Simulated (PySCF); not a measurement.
All of these have the formula C3H3NS. Level of theory: PySCF 2.14.0, density-fitted response routines, TDDFT CAM-B3LYP/def2-SVPD, vertical, gas phase, core orbitals frozen in the response. Geometries: PBE0-D3(BJ)/def2-SVP; one conformer of each isolated species. Triplets are in the Tamm–Dancoff approximation. 'Strongest' means the level of largest summed f among the lowest 10 singlets; it needn't be the same kind of state in each.

Problem. Rank by computed lowest singlet excitation energy, highest first.
A. `c1cnsc1`
B. `N#CCC=S`
C. `N#C[C@@H]1CS1`
D. `CC(=S)C#N`
E. `C=CSC#N`

Solution. A (5.73 eV), E (4.93 eV), C (4.57 eV), B (2.39 eV), D (2.10 eV).

| SMILES | S1 (eV) | f (S1) | strongest (eV) | HOMO (eV) | T1 (eV) | gap (eV) | S1 mainly |
| --- | --- | --- | --- | --- | --- | --- | --- |
| c1cnsc1 | 5.73 | 0.128 | 5.73 | -8.87 | 4.13 | 8.88 | H→L (92%) |
| C=CSC#N | 4.93 | 0.000 | 6.05 | -8.66 | 3.94 | 8.85 | H→L (91%) |
| N#C[C@@H]1CS1 | 4.57 | 0.001 | 7.23 | -8.85 | 4.08 | 8.72 | H→L (94%) |
| N#CCC=S | 2.39 | 0.000 | 6.05 | -8.62 | 1.88 | 6.78 | H→L (99%) |
| CC(=S)C#N | 2.10 | 0.000 | 5.14 | -8.80 | 1.61 | 6.30 | H→L (99%) |

H and L stand for HOMO and LUMO.

- `c1cnsc1`: Löwdin shares by element: HOMO carbon 47%, sulfur 42%; LUMO carbon 37% or more, sulfur 23%, nitrogen 21% (atoms not listed hold the other 19%).
- `C=CSC#N`: Löwdin shares by element: HOMO sulfur 39%, carbon 36% or more, nitrogen 12%; LUMO sulfur 38%, carbon 32% or more, nitrogen 20%.
- `N#C[C@@H]1CS1`: Löwdin shares by element: HOMO sulfur 75%, carbon 17% or more; LUMO sulfur 50%, carbon 28% or more, nitrogen 10%.
- `N#CCC=S`: S1 has the pattern of n→π* at C=S.
- `CC(=S)C#N`: S1 has the pattern of n→π* at C=S.

Run times: 5 timed runs behind this (TDDFT CAM-B3LYP/def2-SVPD; inputs of 8 atoms) took 19 to 64 s of wall time each (median 30 s), on one thread (processor not recorded).
